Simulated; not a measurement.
Ideal-gas functions of BFH$_{4}$Si, SMILES `B[SiH2]F` at 800 K and 1 bar, from a frequency run at PBE0-D4/def2-TZVP.

Molar mass 61.93 g/mol, point group Cs (symmetry number 1), electronic degeneracy 1, moments of inertia 23.179, 78.125, 95.408 u Å². Harmonic wavenumbers (cm⁻¹, unscaled): 175, 205, 386, 573, 655, 750, 852, 912, 922, 923, 1164, 2202, 2204, 2589, 2679.

Use S(trans) = R[1.5 ln M + 2.5 ln T − 1.1517]; rotational temperatures θ = 24.2544 K / I; S(rot) = R[ln(√π/σ · √(T³/θAθBθC)) + 1.5]; for each mode x = 1.438777 ν̃/T, S = R[x/(eˣ − 1) − ln(1 − e⁻ˣ)] and H = RT x/(eˣ − 1); 1 cm⁻¹ = 0.0119627 kJ/mol; R = 8.31446 J/(mol·K).

Q: By hand: the entropy, in J/(mol·K).

A: Translation 180.8. Rotation: θ = 1.0464, 0.3105, 0.2542 K, giving 111.0. Vibration, mode by mode: 17.96, 16.66, 11.51, 8.42, 7.42, 6.43, 5.53, 5.07, 5.00, 4.99, 3.54, 0.80, 0.80, 0.45, 0.39, in all 95.0. Electronic 0.0. Sum 386.8 J/(mol·K).

Q: By hand: H − E and G − E in kJ/mol, counted from the electronic energy.

A: Zero-point energy ½ × 17191 × 0.0119627 = 102.8; thermal vibration 40.4; translation, rotation and pV give 4 RT = 26.6. H − E = 169.8 kJ/mol, and G − E = 169.8 − 800 × 386.8/1000 = -139.6 kJ/mol.

Vibration gives 25 % of the entropy.

Wall times of runs on this molecule (7 atoms): PBE0-D4/def2-TZVP relaxation, 6.5 s; PBE0-D4/def2-TZVP vibrational analysis, 31 s. They ran on 2 threads of Intel Xeon Platinum 8488C. The hosts were shared with other jobs. The program was a development build.
